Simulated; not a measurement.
Wurtzite InN: elastic constant C11 by level of theory

No measured value is used here.

```tsv
level (code)	value (GPa)	cell (Å³/atom)
LDA	230	15.05
PBE	200	16.06
PBEsol	215	15.47
RPBE	189	16.47
r²SCAN+rVV10	226	15.46
```

LDA, PBE, PBEsol, RPBE, r²SCAN+rVV10: the solid has no gap at this level, which affects its response. Each level is taken at its own relaxed cell. Cutoffs differ between the levels. The program's density-functional and Hartree–Fock values are scalar-relativistic unless marked +SOC, with PAW data made under PBE.

The program is a quantum-chemistry and plane-wave code.
